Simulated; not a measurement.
Input file:

```yaml
crystal:
  periodic: [false, false, false]
  atoms:
    - {symbol: Ti, position_ang: [-0.006110, 0.000000, 0.516171]}
    - {symbol: C, position_ang: [0.055391, 0.000000, -1.720984]}
    - {symbol: H, position_ang: [-0.184932, 1.019801, -2.002761]}
    - {symbol: H, position_ang: [-0.184932, -1.019801, -2.002761]}
basis:
  gaussian: {orbitals: def2-TZVPP}
total_charge: 1
magnetization: {spin_polarized: true, initial_magnetization: 5}
correlation: {method: ccsdt_q, electrons: outside_noble_gas}
```

```sh
$ dft run in.yaml --threads 2 --pin off --events-out ev --progress --plain --max-ram 16896MiB --backend cuda --devices 0, --max-vram 18GiB
```

The program prints:

```
1570 factors; integrals over basis functions are off by at most 2.2e-7 eV
mean field evaluation 1: about -24136.6023 eV, gradient 2.1e1 eV
mean field evaluation 2: about -24136.6081 eV, gradient 2.1e1 eV
mean field evaluation 4: about -24139.6940 eV, gradient 2.8e0 eV
mean field evaluation 8: about -24139.9645 eV, gradient 8.3e-1 eV
mean field evaluation 16: about -24140.1120 eV, gradient 1.9e-1 eV
mean field evaluation 32: about -24136.5937 eV, gradient 2.1e1 eV
mean field evaluation 64: about -24139.8997 eV, gradient 1.1e0 eV
mean field evaluation 96: about -24139.6911 eV, gradient 7.6e0 eV
mean field evaluation 128: about -24140.0910 eV, gradient 1.4e-1 eV
mean field evaluation 160: about -24140.1033 eV, gradient 2.6e-1 eV
...
mean field -24140.11393989 eV, -887.1328245342 hartree, gradient 5.7e-6 eV, S^2 8.768890; 27 other end points of the search recorded, 0 dependent functions left out
determinant -24140.11393989 eV, -887.1328245342 hartree, with singles and doubles -24144.67698057 eV, -887.3005131861 hartree
determinant -24140.09080504 eV, -887.1319743441 hartree, with singles and doubles -24144.64986008 eV, -887.2995165263 hartree
determinant -24139.95416982 eV, -887.1269530923 hartree, with singles and doubles -24144.65443363 eV, -887.2996846012 hartree
determinant -24139.90573228 eV, -887.1251730457 hartree, with singles and doubles -24144.45354051 eV, -887.2923019155 hartree
determinant -24139.82479848 eV, -887.1221987833 hartree, with singles and doubles -24144.50342419 eV, -887.2941351068 hartree
determinant -24139.64426553 eV, -887.1155643196 hartree, with singles and doubles -24144.31402675 eV, -887.2871748791 hartree
determinant -24139.64252430 eV, -887.1155003306 hartree, with singles and doubles -24144.30972122 eV, -887.2870166540 hartree
determinant -24139.41303726 eV, -887.1070668374 hartree, with singles and doubles -24144.25543090 eV, -887.2850215213 hartree
determinant -24139.35370955 eV, -887.1048865845 hartree, with singles and doubles -24143.68876012 eV, -887.2641967544 hartree
determinant -24139.35367260 eV, -887.1048852264 hartree, with singles and doubles -24143.68649680 eV, -887.2641135787 hartree
determinant -24138.68888216 eV, -887.0804546283 hartree, with singles and doubles -24143.33387386 eV, -887.2511549249 hartree
determinant -24137.11798015 eV, -887.0227250443 hartree, with singles and doubles -24141.50343375 eV, -887.1838874914 hartree
determinant -24140.11393989 eV, -887.1328245342 hartree, with singles and doubles -24144.66601930 eV, -887.3001103670 hartree
determinant -24140.09080504 eV, -887.1319743441 hartree, with singles and doubles -24144.63974456 eV, -887.2991447880 hartree
determinant -24139.95416982 eV, -887.1269530923 hartree, with singles and doubles -24144.64243910 eV, -887.2992438105 hartree
determinant -24139.90573228 eV, -887.1251730457 hartree, with singles and doubles -24144.45562378 eV, -887.2923784739 hartree
determinant -24139.82479848 eV, -887.1221987833 hartree, with singles and doubles -24144.49039235 eV, -887.2936561954 hartree
determinant -24139.64426553 eV, -887.1155643196 hartree, with singles and doubles -24144.27840202 eV, -887.2858656945 hartree
determinant -24139.64252430 eV, -887.1155003306 hartree, with singles and doubles -24144.27384393 eV, -887.2856981877 hartree
determinant -24139.41303726 eV, -887.1070668374 hartree, with singles and doubles -24144.22004850 eV, -887.2837212421 hartree
10 core orbitals not correlated: weight in the atoms' cores, before any rotation towards them, 0.999 or more for the frozen orbitals, at most 0.001 for the correlated occupied ones
reference -24140.11393989 eV, -887.1328245342 hartree; 7, 2 occupied and 106, 111 virtual orbitals, 1570 factors
second order -3.79342556 eV of doubles, -0.00000000 eV of singles
...
cycle  55  -4.70420254 eV  change   -2.5e-7 eV  update   4.3e-6
cycle   1  -4.70420238 eV  update   3.6e-6
cycle   2  -4.70420259 eV  change   -2.1e-7 eV  update   3.4e-6
cycle   3  -4.70420483 eV  change   -2.2e-6 eV  update   3.3e-6
cycle   4  -4.70420904 eV  change   -4.2e-6 eV  update   2.7e-6
cycle   5  -4.70421384 eV  change   -4.8e-6 eV  update   2.4e-6
cycle   6  -4.70421449 eV  change   -6.5e-7 eV  update   1.9e-6
cycle   7  -4.70421417 eV  change    3.2e-7 eV  update   1.7e-6
cycle   8  -4.70421478 eV  change   -6.1e-7 eV  update   1.4e-6
cycle   9  -4.70421587 eV  change   -1.1e-6 eV  update   1.0e-6
perturbative correction -0.00354690 eV, -0.0001303462 hartree
Total energy: -24144.82170266 eV, -887.3058316248 hartree
```

The T1 diagnostic is 0.057.

Ran on 2 threads of AMD EPYC 7R13 with a shared H100 80 GB, shared host: 69 s wall, 1.4 GiB peak host memory.
